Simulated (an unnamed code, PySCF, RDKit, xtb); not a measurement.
**C2H4FO+: from the formula to a structure**

Only the formula C2H4FO+ is given (charge +1). Aim: find the structure of lowest free energy at 298.15 K, then its properties.

Plan: many cheap relaxations first (GFN2-xTB), then density-functional screening, relaxation at PBE0-D3(BJ)/def2-SVP, vibrations and a final energy. The numbers are computed, not measured.

7 further runs of the same task are left out: 7 set aside as unsound or not needed.

## (1) Candidates

All bonding patterns within simple valence rules are listed by program: one Lewis structure each, at most two rings and one unusual centre or charged pair. O–O, O–halogen and N–halogen bonds and N–N–N chains are not drawn. That gives 10 candidates.

```
label           SMILES     spin
 c148  F[C@@H]1C[OH+]1  singlet
 c205         OC[CH+]F  singlet
 c382     [OH2+]/C=C\F  singlet
 c548     C=C([OH2+])F  singlet
 c551        [CH2+]OCF  singlet
 c575        C[C+](O)F  singlet
 c632     [OH2+]/C=C/F  singlet
 c809  [CH2+][C@H](O)F  singlet
 c831         O[CH+]CF  singlet
 c929         CO[CH+]F  singlet
```

Candidates are built by distance geometry, with a force field where one applies, in up to four conformers (letters a to d). 3 starts with atoms placed at random are added, to find patterns that the rules miss.

## (2) Search with GFN2-xTB

All 18 starts are relaxed the same way. One of them, c831a (enumerated, embedded by distance geometry and MMFF94), in full:

The input, start.xyz:

```xyz
8
c831a
C     -0.074715    -0.772966    -0.389019
C      1.259734    -1.253194     0.069503
F      1.592680    -0.558808     1.178863
O     -0.706378     0.203437     0.269053
H     -0.195028     0.449456     1.079296
H     -0.616432    -1.123110    -1.308844
H      1.188190    -2.328961     0.248297
H      2.013340    -1.086493    -0.735809
```

Started as:

```console
xtb start.xyz --gfn 2 --opt --chrg 1
```

Output, shortened:

```text
* xtb version 6.7.1
[...]
          :  # basis functions                  20          :
[...]
          :  # electrons                        24          :
[...]
          :  Hamiltonian                  GFN2-xTB          :
[...]
          :  net charge                          1          :
          :  unpaired electrons                  0          :
[...]
   *** convergence criteria satisfied after 11 iterations ***
[...]
   *** GEOMETRY OPTIMIZATION CONVERGED AFTER 8 ITERATIONS ***
[...]
   *** convergence criteria satisfied after 3 iterations ***
[...]
         ::                     SUMMARY                     ::
         :::::::::::::::::::::::::::::::::::::::::::::::::::::
         :: total energy             -14.600183991490 Eh    ::
         :: gradient norm              0.000718443902 Eh/a0 ::
         :: HOMO-LUMO gap              3.290894702052 eV    ::
         ::.................................................::
         :: SCC energy               -14.717316900358 Eh    ::
         :: -> isotropic ES            0.142907974367 Eh    ::
         :: -> anisotropic ES         -0.006361382021 Eh    ::
         :: -> anisotropic XC         -0.001386428375 Eh    ::
         :: -> dispersion             -0.002085486302 Eh    ::
         :: repulsion energy           0.117132908867 Eh    ::
         :: add. restraining           0.000000000000 Eh    ::
         :: total charge               1.000000000000 e     ::
         :::::::::::::::::::::::::::::::::::::::::::::::::::::
[...]
        12        2.0000           -0.6908838             -18.7999 (HOMO)
        13                         -0.5699456             -15.5090 (LUMO)
[...]
     #   Z          covCN         q      C6AA      α(0)
     1   6          2.762     0.197    23.793     7.988
     2   6          3.607     0.071    19.896     6.444
     3   9          0.787    -0.186    11.089     3.934
     4   8          1.657    -0.094    15.761     5.359
     5   1          0.801     0.420     0.450     1.054
     6   1          0.924     0.195     1.125     1.659
     7   1          0.922     0.198     1.108     1.646
     8   1          0.922     0.198     1.108     1.646
[...]
     #   Z sym  total        # sym  WBO       # sym  WBO       # sym  WBO
 ---------------------------------------------------------------------------
     1   6      3.829 --     4      1.645     2      1.137     6      0.916
     2   6      3.909 --     1      1.137     3      0.976     8      0.861
                             7      0.861
     3   9      1.070 --     2      0.976
     4   8      2.581 --     1      1.645     5      0.783
     5   1      0.824 --     4      0.783
     6   1      0.962 --     1      0.916
     7   1      0.961 --     2      0.861
     8   1      0.961 --     2      0.861
 ---------------------------------------------------------------------------
[...]
molecular dipole:
                 x           y           z       tot (Debye)
 q only:        0.460      -1.535      -0.391
   full:        0.528      -1.585      -0.398       4.364
molecular quadrupole (traceless):
[...]
          | TOTAL ENERGY              -14.600183991490 Eh   |
          | GRADIENT NORM               0.000718443902 Eh/α |
          | HOMO-LUMO GAP               3.290894702052 eV   |
           -------------------------------------------------
[...]
```

## (3) Distinct minima at GFN2-xTB

18 of the 18 relaxations converged; 2 ended on a minimum already found. 16 distinct structures remain:

```
label             start     SMILES after     spin  energy (kcal/mol)           note
c809a             drawn        C[C+](O)F  singlet                0.0  bonds changed
c575a             drawn        C[C+](O)F  singlet                6.8               
c929a             drawn         CO[CH+]F  singlet               17.8               
c831a             drawn         O[CH+]CF  singlet               18.9               
c929b             drawn         CO[CH+]F  singlet               22.1               
c831b             drawn         O[CH+]CF  singlet               22.9               
c551a             drawn        [CH2+]OCF  singlet               28.8               
c205b             drawn  F[C@@H]1C[OH+]1  singlet               30.1  bonds changed
c548a  drawn and random     C=C([OH2+])F  singlet               30.2               
c382a             drawn     [OH2+]/C=C\F  singlet               32.2               
c148a             drawn  F[C@@H]1C[OH+]1  singlet               33.7               
c632a             drawn     [OH2+]/C=C/F  singlet               35.7               
c551b             drawn        [CH2+]OCF  singlet               36.2               
c205a  drawn and random         OC[CH+]F  singlet               46.8               
c205c             drawn         OC[CH+]F  singlet               46.8               
 c576            random     C1=C[OH+]1.F  singlet               76.7     fell apart
```

## (4) Second filter: single points

A choice of the minima (the low ones first, few conformers of a pattern, up to a cap) and the lowest that fell apart get a single point at r2SCAN-D4/def2-SVP on the tight-binding geometry, and one at HF/STO-3G for comparison. The lowest singlets are also tried as triplets at the same geometry (label ending in t). The first, c809a:

The input, input.yaml:

```yaml
basis:
  gaussian: {orbitals: def2-SVP}
crystal:
  periodic: [false, false, false]
  atoms:
    - {symbol: C, position_ang: [1.179976, -0.566457, -0.651484]}
    - {symbol: C, position_ang: [0.279816, -0.818986, 0.442517]}
    - {symbol: F, position_ang: [0.182914, 0.077596, 1.375491]}
    - {symbol: O, position_ang: [-0.416564, -1.846496, 0.551059]}
    - {symbol: H, position_ang: [0.925270, 0.386145, -1.135465]}
    - {symbol: H, position_ang: [1.175897, -1.378064, -1.376990]}
    - {symbol: H, position_ang: [2.195740, -0.393467, -0.271669]}
    - {symbol: H, position_ang: [-1.013975, -1.958960, 1.325877]}
total_charge: 1
hamiltonian: {xc: r2scan, dispersion: d4}
scf: {lower_state_search: off}
```

Started as:

```console
dft run input.yaml --threads 1 --pin off --max-ram 2610MiB --events-out events.jsonl --progress --plain --runs-dir runs
```

Output, shortened:

```text
Warning: RAYON_NUM_THREADS=1 ignored (pool sized by the plan → 1); use --threads N
Functional definition: r2SCAN
  name "r2SCAN"
[...]
839 factors; their error is unknown
[...]
mean field -6886.33756417 eV, -253.0682377559 hartree, gradient 5.8e-6 eV, S^2 0.000000; 0 other end points of the search recorded, 0 dependent functions left out
reference -6886.33757044 eV, -253.0682379862 hartree; 16, 16 occupied and 60, 60 virtual orbitals, 839 factors
Total energy: -6886.35673000 eV, -253.0689420873 hartree
Checks for a lower state left out: stability, starts, cluster_reference, orbital_swaps, neighbouring_geometries, increment
```

Wall time 1.5 s (1 thread of Arm Neoverse V2, shared host).

Relative energies in kcal/mol, each column from its lowest structure that stays in one piece:

```
 label           SMILES     spin  GFN2-xTB  HF/STO-3G  r2SCAN-D4/def2-SVP
 c809a        C[C+](O)F  singlet       0.0        0.0                 0.0
 c575a        C[C+](O)F  singlet       6.8        1.8                 3.1
 c929a         CO[CH+]F  singlet      17.8       10.7                23.0
 c831a         O[CH+]CF  singlet      18.9       25.0                23.8
 c929b         CO[CH+]F  singlet      22.1       11.3                24.6
 c831b         O[CH+]CF  singlet      22.9       29.4                29.7
 c551a        [CH2+]OCF  singlet      28.8       25.4                36.8
 c548a     C=C([OH2+])F  singlet      30.2       30.9                42.5
 c551b        [CH2+]OCF  singlet      36.2       29.5                43.8
 c382a     [OH2+]/C=C\F  singlet      32.2       35.0                44.6
 c148a  F[C@@H]1C[OH+]1  singlet      33.7       29.7                46.9
 c205b  F[C@@H]1C[OH+]1  singlet      30.1       28.9                46.9
 c632a     [OH2+]/C=C/F  singlet      35.7       37.6                49.0
  c576     C1=C[OH+]1.F  singlet      76.7      113.7                93.9
c809at        C[C+](O)F  triplet         –          –               156.6
c929at         CO[CH+]F  triplet         –          –               159.8
```

## (5) Third filter: density-functional geometries

3 candidates are relaxed at PBE0-D3(BJ)/def2-SVP (chosen among the lowest in one piece). The first, c809a:

Changes to input.yaml since step 4:

```diff
@@ -1,3 +1 @@
-basis:
-  gaussian: {orbitals: def2-SVP}
 crystal:
@@ -13,4 +11,12 @@
     - {symbol: H, position_ang: [-1.013975, -1.958960, 1.325877]}
+basis:
+  gaussian:
+    orbitals: def2-SVP
 total_charge: 1
-hamiltonian: {xc: r2scan, dispersion: d4}
-scf: {lower_state_search: off}
+hamiltonian:
+  xc: {name: PBE0}
+  dispersion: d3bj
+scf:
+  lower_state_search: "off"
+relax:
+  f_tol: 0.003
```

Started as:

```console
dft run input.yaml --threads 1 --pin off --max-ram 2610MiB --events-out events.jsonl --progress --plain --runs-dir runs
```

Output, shortened:

```text
Warning: RAYON_NUM_THREADS=1 ignored (pool sized by the plan → 1); use --threads N
[...]
Functional definition: PBE0
  name "PBE0"
[...]
831 factors; integrals over basis functions are off by at most 2.6e-4 eV
[...]
mean field -6882.56564601 eV, -252.9296223203 hartree, gradient 6.0e-6 eV, S^2 0.000000; 0 other end points of the search recorded, 0 dependent functions left out
[...]
reference -6882.56566191 eV, -252.9296229048 hartree; 16, 16 occupied and 60, 60 virtual orbitals, 831 factors
relax step   1: F+E_penalty+E_count = -6882.65197917 eV  Δ(F+E_penalty+E_count) = +0.000e0 eV  max|allowed force component| = 1.318e0 eV/Å  Δτ_max = 0.0000 Å  (13 SCF iters, accepted)
[...]
relax step   6: F+E_penalty+E_count = -6882.69604021 eV  Δ(F+E_penalty+E_count) = -4.670e-4 eV  max|allowed force component| = 7.959e-3 eV/Å  Δτ_max = 0.0080 Å  (20 SCF iters, accepted)
[...]
Total energy: -6882.69606468 eV, -252.9344151180 hartree
Atom 0 at     1.186522    -0.563636    -0.659506 Å, force     0.000705    -0.000652    -0.001996 eV/Å
Atom 1 at     0.280464    -0.813534     0.445889 Å, force    -0.001401    -0.001271     0.001727 eV/Å
Atom 2 at     0.170265     0.047996     1.373926 Å, force     0.000225     0.000947     0.000697 eV/Å
Atom 3 at    -0.412400    -1.855951     0.534194 Å, force    -0.000996     0.000012     0.000541 eV/Å
Atom 4 at     0.898978     0.392172    -1.134733 Å, force     0.000068     0.000198    -0.000146 eV/Å
Atom 5 at     1.174094    -1.388314    -1.380564 Å, force     0.000521     0.000404     0.000033 eV/Å
Atom 6 at     2.200021    -0.403782    -0.247733 Å, force    -0.000223     0.000179     0.000201 eV/Å
Atom 7 at    -0.988871    -1.913640     1.327863 Å, force     0.001100     0.000184    -0.001057 eV/Å
Dipole moment:    -0.055316    -0.138725    -0.041643 e Å
Checks for a lower state left out: stability, starts, cluster_reference, orbital_swaps, neighbouring_geometries, increment
```

It took 11 s on 1 thread of Arm Neoverse V2, shared host.

Energy change by step (eV): 0.0000, -0.0306, -0.0427, -0.0434, -0.0436, -0.0441, -0.0441.

After the run. Bond lengths: C1–C2 1.451 Å, C2–F3 1.271 Å, C2–O4 1.255 Å, C1–H5 1.105 Å, C1–H6 1.096 Å, C1–H7 1.106 Å, O4–H8 0.983 Å. Angles: C1–C2–F3 119.6°, C1–C2–O4 122.8°, F3–C2–O4 117.6°, C2–C1–H5 108.3°, C2–C1–H6 111.4°, C2–C1–H7 108.3°, C2–O4–H8 115.4°, H5–C1–H6 111.4°, H5–C1–H7 105.9°, H6–C1–H7 111.4°.

## (6) After refinement

```
label     spin  r2SCAN-D4/def2-SVP (kcal/mol)  PBE0-D3(BJ)/def2-SVP, relaxed (kcal/mol)  time
c809a  singlet                            0.0                                       0.0  11 s
c575a  singlet                            3.1                                       2.2  28 s
c929a  singlet                           23.0                                      22.1  17 s
```

c809a: Bond lengths: C1–C2 1.451 Å, C2–F3 1.271 Å, C2–O4 1.255 Å, C1–H5 1.105 Å, C1–H6 1.096 Å, C1–H7 1.106 Å, O4–H8 0.983 Å. Angles: C1–C2–F3 119.6°, C1–C2–O4 122.8°, F3–C2–O4 117.6°, C2–C1–H5 108.3°, C2–C1–H6 111.4°, C2–C1–H7 108.3°, C2–O4–H8 115.4°, H5–C1–H6 111.4°, H5–C1–H7 105.9°, H6–C1–H7 111.4°.

c575a: Bond lengths: C1–C2 1.458 Å, C2–F3 1.262 Å, C2–O4 1.256 Å, C1–H5 1.106 Å, C1–H6 1.106 Å, C1–H7 1.096 Å, O4–H8 0.977 Å. Angles: C1–C2–F3 118.4°, C1–C2–O4 128.0°, F3–C2–O4 113.6°, C2–C1–H5 108.0°, C2–C1–H6 108.0°, C2–C1–H7 113.3°, C2–O4–H8 115.4°, H5–C1–H6 105.8°, H5–C1–H7 110.7°, H6–C1–H7 110.7°.

c929a: Bond lengths: C2–F3 1.262 Å, C1–O4 1.475 Å, C2–O4 1.230 Å, C1–H5 1.095 Å, C1–H6 1.096 Å, C1–H7 1.096 Å, C2–H8 1.102 Å. Angles: F3–C2–O4 122.1°, C1–O4–C2 126.1°, F3–C2–H8 117.9°, O4–C2–H8 120.0°, O4–C1–H5 110.1°, O4–C1–H6 104.7°, O4–C1–H7 104.7°, H5–C1–H6 112.9°, H5–C1–H7 112.9°, H6–C1–H7 110.9°.

## (7) Harmonic analysis of the finalists

The lowest few in one piece go on as finalists. Harmonic vibrations at PBE0-D3(BJ)/def2-SVP test each finalist and give the zero-point energy and the thermal terms. The first, c809a:

The input, input.yaml:

```yaml
basis:
  gaussian:
    orbitals: def2-SVP
crystal:
  periodic: [false, false, false]
  atoms:
    - {symbol: C, position_ang: [1.186522, -0.563636, -0.659506]}
    - {symbol: C, position_ang: [0.280464, -0.813534, 0.445889]}
    - {symbol: F, position_ang: [0.170265, 0.047996, 1.373926]}
    - {symbol: O, position_ang: [-0.412400, -1.855951, 0.534194]}
    - {symbol: H, position_ang: [0.898978, 0.392172, -1.134733]}
    - {symbol: H, position_ang: [1.174094, -1.388314, -1.380564]}
    - {symbol: H, position_ang: [2.200021, -0.403782, -0.247733]}
    - {symbol: H, position_ang: [-0.988871, -1.913640, 1.327863]}
total_charge: 1
hamiltonian:
  xc: {name: PBE0}
  dispersion: d3bj
scf:
  lower_state_search: "off"
phonons: {}
```

Started as:

```console
dft run input.yaml --threads 1 --pin off --max-ram 2610MiB --events-out events.jsonl --progress --plain --runs-dir runs
```

Output, shortened:

```text
Warning: RAYON_NUM_THREADS=1 ignored (pool sized by the plan → 1); use --threads N
Functional definition: PBE0
  name "PBE0"
[...]
834 factors; integrals over basis functions are off by at most 2.5e-4 eV
[...]
mean field -6882.60951359 eV, -252.9312344241 hartree, gradient 5.2e-6 eV, S^2 0.000000; 0 other end points of the search recorded, 0 dependent functions left out
[...]
reference -6882.60952959 eV, -252.9312350120 hartree; 16, 16 occupied and 60, 60 virtual orbitals, 834 factors
[...]
834 factors; integrals over basis functions are off by at most 2.5e-4 eV
[...]
mean field -6882.60935972 eV, -252.9312287696 hartree, gradient 1.0e-6 eV, S^2 0.000000; 0 other end points of the search recorded, 0 dependent functions left out
[...]
reference -6882.60937572 eV, -252.9312293576 hartree; 16, 16 occupied and 60, 60 virtual orbitals, 834 factors
[...]
834 factors; integrals over basis functions are off by at most 2.6e-4 eV
[...]
Atom 1 at     0.280464    -0.813534     0.445889 Å, force    -0.001465    -0.001225     0.001841 eV/Å
Atom 2 at     0.170265     0.047996     1.373926 Å, force     0.000285     0.000941     0.000611 eV/Å
Atom 3 at    -0.412400    -1.855951     0.534194 Å, force    -0.001037    -0.000075     0.000527 eV/Å
Atom 4 at     0.898978     0.392172    -1.134733 Å, force     0.000072     0.000194    -0.000178 eV/Å
Atom 5 at     1.174094    -1.388314    -1.380564 Å, force     0.000528     0.000421     0.000044 eV/Å
Atom 6 at     2.200021    -0.403782    -0.247733 Å, force    -0.000202     0.000162     0.000178 eV/Å
Atom 7 at    -0.988871    -1.913640     1.327863 Å, force     0.001110     0.000181    -0.001070 eV/Å
Dipole moment:    -0.055316    -0.138726    -0.041643 e Å
Vibrations: 99.16 427.53 545.59 578.93 776.19 930.60 1011.52 1037.08 1150.76 1328.37 1401.92 1405.60 1554.85 1712.89 3047.48 3126.41 3230.11 3653.56 cm⁻¹, zero-point energy 1.674937 eV
Checks for a lower state left out: stability, starts, cluster_reference, orbital_swaps, neighbouring_geometries, increment
```

Wall time 57 s (1 thread of Arm Neoverse V2, shared host).

## (8) Thermal terms of the finalists

At 298.15 K and 1 atm, ideal gas, rigid rotor and harmonic oscillator:

```
label     SMILES     spin  point group  lowest mode (cm⁻¹)  zero-point (kcal/mol)  G − E (kcal/mol)
c809a  C[C+](O)F  singlet           Cs                  99                   38.6              21.7
c575a  C[C+](O)F  singlet           Cs                 110                   38.7              21.8
c929a   CO[CH+]F  singlet           Cs                  71                   39.1              21.9
```

## (9) The final energy

Each finalist gets a single point at CCSD(T)/def2-TZVP.

c809a, CCSD(T)/def2-TZVP:

Changes to input.yaml since step 7:

```diff
@@ -1,4 +1 @@
-basis:
-  gaussian:
-    orbitals: def2-SVP
 crystal:
@@ -14,8 +11,5 @@
     - {symbol: H, position_ang: [-0.988871, -1.913640, 1.327863]}
+basis:
+  gaussian: {orbitals: def2-TZVP}
 total_charge: 1
-hamiltonian:
-  xc: {name: PBE0}
-  dispersion: d3bj
-scf:
-  lower_state_search: "off"
-phonons: {}
+correlation: {method: ccsd_t, frozen_orbitals: {H: 0, C: 1, F: 1, O: 1}}
```

Started as:

```console
dft run input.yaml --threads 1 --pin off --max-ram 2610MiB --events-out events.jsonl --progress --plain --runs-dir runs
```

Output, shortened:

```text
Warning: RAYON_NUM_THREADS=1 ignored (pool sized by the plan → 1); use --threads N
Functional definition: HF
  name "HF"
[...]
1020 factors; integrals over basis functions are off by at most 1.2e-3 eV
[...]
mean field -6862.77451216 eV, -252.2023115663 hartree, gradient 1.7e-6 eV, S^2 0.000000; 0 other end points of the search recorded, 0 dependent functions left out
4 core orbitals not correlated: weight in the atoms' cores, before any rotation towards them, 1.000 or more for the frozen orbitals, at most 0.000 for the correlated occupied ones
reference -6862.77451216 eV, -252.2023115663 hartree; 12, 12 occupied and 132, 132 virtual orbitals, 1020 factors
second order -21.27356297 eV of doubles, -0.00000000 eV of singles
cycle   1  -21.25540562 eV  change    1.8e-2 eV  update   1.0e-1
[...]
cycle  10  -21.85397705 eV  change    4.5e-6 eV  update   1.0e-5
perturbative correction -0.79409713 eV, -0.0291825312 hartree
Total energy: -6885.42258634 eV, -253.0346129409 hartree
```

Wall time 35 s (1 thread of Arm Neoverse V2, shared host); peak memory 1.1 GiB.

## (10) c575a at CCSD(T)/def2-TZVP

The input, input.yaml:

```yaml
basis:
  gaussian: {orbitals: def2-TZVP}
crystal:
  periodic: [false, false, false]
  atoms:
    - symbol: C
      position_ang: [0.019092, -0.201299, 0.169982]
    - symbol: C
      position_ang: [0.748162, -1.463600, 0.149532]
    - symbol: F
      position_ang: [0.253628, -2.452733, 0.756608]
    - symbol: O
      position_ang: [1.843532, -1.714654, -0.410574]
    - symbol: H
      position_ang: [-0.133048, 0.088493, 1.225962]
    - symbol: H
      position_ang: [-0.991374, -0.383342, -0.239916]
    - symbol: H
      position_ang: [0.523734, 0.599369, -0.383153]
    - symbol: H
      position_ang: [2.250689, -0.966636, -0.889230]
total_charge: 1
correlation: {method: ccsd_t, frozen_orbitals: {H: 0, C: 1, F: 1, O: 1}}
```

Started as:

```console
dft run input.yaml --threads 1 --pin off --max-ram 2610MiB --events-out events.jsonl --progress --plain --runs-dir runs
```

Output, shortened:

```text
Warning: RAYON_NUM_THREADS=1 ignored (pool sized by the plan → 1); use --threads N
Functional definition: HF
  name "HF"
[...]
1018 factors; integrals over basis functions are off by at most 1.2e-3 eV
[...]
mean field -6862.69102376 eV, -252.1992434240 hartree, gradient 1.4e-6 eV, S^2 0.000000; 0 other end points of the search recorded, 0 dependent functions left out
4 core orbitals not correlated: weight in the atoms' cores, before any rotation towards them, 1.000 or more for the frozen orbitals, at most 0.000 for the correlated occupied ones
reference -6862.69102376 eV, -252.1992434240 hartree; 12, 12 occupied and 132, 132 virtual orbitals, 1018 factors
second order -21.26707611 eV of doubles, -0.00000000 eV of singles
cycle   1  -21.25358321 eV  change    1.3e-2 eV  update   1.0e-1
[...]
cycle  10  -21.85019142 eV  change    3.3e-6 eV  update   1.0e-5
perturbative correction -0.79254201 eV, -0.0291253818 hartree
Total energy: -6885.33375719 eV, -253.0313485298 hartree
```

Run time: 35 s. Hardware: 1 thread of Arm Neoverse V2, shared host; peak memory 1.1 GiB.

[end of part 1 of 2]
